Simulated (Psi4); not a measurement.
**CHF2 (difluoromethyl radical): UB2PLYP/def2-QZVPPD (density fitting, density fitting for correlation, sweep point 7)**

What is the vertical ionisation energy of CHF2 (difluoromethyl radical) at UB2PLYP/def2-QZVPPD (density fitting, density fitting for correlation, sweep point 7)? 

The results are computed with Psi4 1.11.

## 1. The structure to begin with

CHF2: 4 atoms, total charge 0, spin state doublet. SMILES: `F[CH]F`. Geometry: relaxed at PBE0-D4/def2-TZVP.

Bond lengths: F1–C2 1.321 Å, C2–F3 1.321 Å, C2–H4 1.090 Å. Angles: F1–C2–F3 111.3°, F1–C2–H4 114.3°, F3–C2–H4 114.3°.

## 2. The energy at UB2PLYP/def2-QZVPPD (density fitting, density fitting for correlation, sweep point 7)

Input file calc.inp:

```
memory 1600 mb

molecule m {
  0 2
  F     -1.208200     0.264600    -0.141700
  C      0.038600     0.063400     0.244400
  F      0.433100    -1.166800    -0.029600
  H      0.736500     0.838700    -0.073100
  symmetry c1
}

set basis def2-QZVPPD
set reference uks
set puream true
set scf_type df
set dft_radial_points 99
set dft_spherical_points 590
set num_frozen_docc 3
set maxiter 150

e_tot, wfn = energy('b2plyp', return_wfn=True)
```

Started as:

```bash
$ psi4 -i calc.inp -o calc.out -n 1
```

calc.out:

```text
[...]
  Running in c1 symmetry.
[...]
  Nuclear repulsion =   70.538268333855825
[...]
  Multiplicity = 2
[...]
  Nalpha       = 13
  Nbeta        = 12
[...]
    Number of basis functions: 228
[...]
   @DF-UKS iter   1:  -238.05984429163928   -4.38983e-01   1.40096e-03 ADIIS/DIIS
[...]
   @DF-UKS iter   8:  -238.09245442339585   -9.08515e-08   3.28329e-07 DIIS
[...]
   @S^2 Observed:                7.538063483E-01
[...]
    Orbital Energies [Eh]
    ---------------------
    Alpha Occupied:
       1A    -25.401899     2A    -25.401888     3A    -10.797432
       4A     -1.466155     5A     -1.406111     6A     -0.822781
       7A     -0.677422     8A     -0.671092     9A     -0.643503
      10A     -0.567583    11A     -0.533634    12A     -0.516571
      13A     -0.319184
    Alpha Virtual:
      14A      0.028385    15A      0.056512    16A      0.058136
      17A      0.071136    18A      0.105879    19A      0.106732
      20A      0.115993    21A      0.138510    22A      0.156918
      23A      0.180148    24A      0.209199    25A      0.240786
[...]
  @DF-UKS Final Energy:  -238.09245442339585
   => Energetics <=
    Nuclear Repulsion Energy =             70.5382683338558252
    One-Electron Energy =                -470.1424770711298606
    Two-Electron Energy =                 174.2907738128361359
    DFT Exchange-Correlation Energy =     -12.7790194989579646
    Empirical Dispersion Energy =           0.0000000000000000
    VV10 Nonlocal Energy =                  0.0000000000000000
    Total Energy =                       -238.0924544233958500
[...]
 Multipole Moments:
 ------------------------------------------------------------------------------------
     Multipole            Electronic (a.u.)      Nuclear  (a.u.)        Total (a.u.)
 ------------------------------------------------------------------------------------
 L = 1.  Multiply by 2.5417464519 to convert [e a0] to [Debye]
 Dipole X            :         -0.7860703            1.1700179            0.3839476
 Dipole Y            :         -0.9091213            1.3482436            0.4391223
 Dipole Z            :         -0.1005727            0.0857107           -0.0148620
 Magnitude           :                                                    0.5834938
[...]
```

It took 40 s on 1 thread of Intel Xeon Platinum 8259CL at 2.50GHz (Skylake/Cascade Lake), shared host; peak memory 1.1 GiB.

## 3. The singlet cation, same level

Input file job.dat:

```
memory 1600 mb

molecule m {
  1 1
  F     -1.208200     0.264600    -0.141700
  C      0.038600     0.063400     0.244400
  F      0.433100    -1.166800    -0.029600
  H      0.736500     0.838700    -0.073100
  symmetry c1
}

set basis def2-QZVPPD
set puream true
set scf_type df
set dft_radial_points 99
set dft_spherical_points 590
set num_frozen_docc 3

E = energy("b2plyp")
```

Started as:

```bash
$ psi4 -n 1 job.dat job.out
```

job.out:

```text
[...]
  Running in c1 symmetry.
[...]
  Nuclear repulsion =   70.538268333855825
[...]
  Multiplicity = 1
[...]
  Nalpha       = 12
  Nbeta        = 12
[...]
    Number of basis functions: 228
[...]
   @DF-RKS iter   1:  -237.65666165939476   -3.58005e-02   1.71324e-03 DIIS/ADIIS
[...]
   @DF-RKS iter   7:  -237.71872365978243   -2.32109e-07   3.65901e-07 DIIS
[...]
    Orbital Energies [Eh]
    ---------------------
    Doubly Occupied:
       1A    -25.765963     2A    -25.765933     3A    -11.245923
       4A     -1.809782     5A     -1.746590     6A     -1.157362
       7A     -1.021123     8A     -1.010817     9A     -0.953696
      10A     -0.875737    11A     -0.866112    12A     -0.854543
[...]
  @DF-RKS Final Energy:  -237.71872365978243
   => Energetics <=
    Nuclear Repulsion Energy =             70.5382683338558252
    One-Electron Energy =                -461.3328273751651523
    Two-Electron Energy =                 165.6389749015921211
    DFT Exchange-Correlation Energy =     -12.5631395200652385
    Empirical Dispersion Energy =           0.0000000000000000
    VV10 Nonlocal Energy =                  0.0000000000000000
    Total Energy =                       -237.7187236597824267
[...]
 Multipole Moments:
 ------------------------------------------------------------------------------------
     Multipole            Electronic (a.u.)      Nuclear  (a.u.)        Total (a.u.)
 ------------------------------------------------------------------------------------
 L = 1.  Multiply by 2.5417464519 to convert [e a0] to [Debye]
 Dipole X            :         -0.3618515            1.1700179            0.8081664
 Dipole Y            :         -0.3900886            1.3482436            0.9581550
 Dipole Z            :          0.3163765            0.0857107            0.4020873
 Magnitude           :                                                    1.3163845
[...]
```

Run time: 23 s. Hardware: 1 thread of Intel Xeon Platinum 8259CL at 2.50GHz (Skylake/Cascade Lake), shared host; peak memory 1.1 GiB.

## 4. Summary of results

Level: UB2PLYP/def2-QZVPPD (density fitting, density fitting for correlation, sweep point 7), 3 core orbitals frozen.

| quantity | value |
| --- | --- |
| doublet CHF2: total energy | -238.31353 Eh |
| doublet CHF2: HOMO energy (SCF part's orbitals) (highest over α and β) | -8.69 eV |
| doublet CHF2: LUMO energy (SCF part's orbitals) (lowest over α and β) | -0.17 eV |
| doublet CHF2: ⟨S²⟩ | 0.754 |
| singlet cation: total energy | -237.94730 Eh |
| singlet cation: HOMO energy (SCF part's orbitals) | -23.25 eV |
| singlet cation: LUMO energy (SCF part's orbitals) | -11.52 eV |
| singlet cation: HOMO–LUMO gap (SCF part's orbitals) | 11.74 eV |
| vertical ionisation energy (to the singlet cation) | 9.965 eV |

**Reading.** Removing an electron at fixed nuclei costs 9.97 eV (962 kJ/mol). 
